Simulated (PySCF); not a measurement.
The vertical singlet excitations below were computed for one of the candidates. Computed with PySCF 2.14.0, density-fitted response routines, TDDFT CAM-B3LYP/def2-SVPD, vertical, gas phase, core orbitals frozen in the response. Geometries: PBE0-D3(BJ)/def2-SVP, one conformer each.

```tsv
state	λ (nm)	f
S1	365.5	0.0000
S2	223.3	0.0001
S3	183.1	0.012
S4	175.6	0.0000
S5	166.8	0.206
S6	162.0	0.0094
S7	155.1	0.031
S8	150.8	0.0000
S9	146.0	0.054
S10	144.7	0.017
```

Triplets computed (Tamm–Dancoff): 3.02, 5.05, 5.41, 6.61 eV.

Problem. Which candidate is it? All have the formula C4H6O.
A. `C=C=COC`
B. `C=C[C@@H]1CO1`
C. `CC(C)=C=O`

Solution. C. Its S1, at 3.39 eV, is the lowest among the candidates; the nearest of the others has S1 at 4.69 eV. S1 is HOMO→LUMO (96%). Löwdin shares by element: HOMO carbon 63% or more, oxygen 22% (atoms not listed hold the other 15%); LUMO carbon 53% or more, oxygen 31% (atoms not listed hold the other 15%). At the same level the other candidates give, for their lowest levels:
- `C=C[C@@H]1CO1`: 179 nm (f 0.296); 172 nm (f 0.207); 167 nm (f 0.074); 161 nm (f 0.011); 156 nm (f 0.005); T1 4.21 eV; HOMO -8.83, LUMO 0.89 eV
- `C=C=COC`: 264 nm (f 0.001); 195 nm (f 0.017); 185 nm (f 0.291); 184 nm (f 0.019); 176 nm (f 0.010); T1 4.20 eV; HOMO -7.82, LUMO 0.93 eV

Cost: 3 timed runs behind this (TDDFT CAM-B3LYP/def2-SVPD; inputs of 11 atoms) took 23 to 44 s of wall time each, on one thread of Intel Xeon Platinum 8488C (where recorded). Some hosts were shared with other jobs.
